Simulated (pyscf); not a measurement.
# Routes from HO–SiH₃ (SMILES O[SiH3]) + HO–In(OH)–OH (SMILES [OH][In]([OH])[OH])

The exchange breaks two bonds and forms two; the multi-bond step breaks three and forms three. Each was searched with GFN2-xTB (tblite) first. Single points on ωB97X-D3(BJ)/def2-SVP structures (PySCF, gas phase). Energies: ωB97M-D3(BJ)/def2-TZVP, eV, from the separated reactants, singlet surface; ΔG‡ with ideal gas, 1 atm, RRHO with modes under 100 cm⁻¹ raised to 100, one conformer, R ln 2 for chiral ones without a mode under 150 cm⁻¹.

```tsv
products	type	ΔE‡	ΔE	ΔG‡ 298 K	ΔG‡ 900 K	ν‡ (cm⁻¹)
HO–In(OH)–O–SiH₃ + H₂O	four-centre exchange	-0.57	-0.18	–	–	776i
HO–SiH₂–O–In(OH)–OH + H₂	multi-bond step	0.24	-1.33	0.74	1.88	1530i
```

A dash marks a saddle whose energy lies under both the separated reactants and the separated products, so no ΔG‡ is given for it. Row 1: On the reactant side the descent ends in an adduct with a In–O contact, 0.89 eV under the separated species and 0.19 eV under the saddle at ωB97X-D3(BJ)/def2-TZVP. On the product side the descent ends in an adduct with a In–O contact, 0.89 eV under the separated species and 0.45 eV under the saddle at ωB97X-D3(BJ)/def2-TZVP. Row 2: On the reactant side the descent ends in an adduct with a In–O, O–Si contact, 0.94 eV under the separated species and 1.02 eV under the saddle at ωB97X-D3(BJ)/def2-TZVP. On the product side the descent ends in an adduct with a In–O, In–Si contact (not fully relaxed), 0.04 eV under the separated species and 1.64 eV under the saddle at ωB97X-D3(BJ)/def2-TZVP. 

Plain bond fissions and candidates not yet searched are not listed, and one of them may be faster. Each barrier is that of the saddle found; lower ones may exist. Elements past Kr carry the def2 core potentials, without spin-orbit coupling.
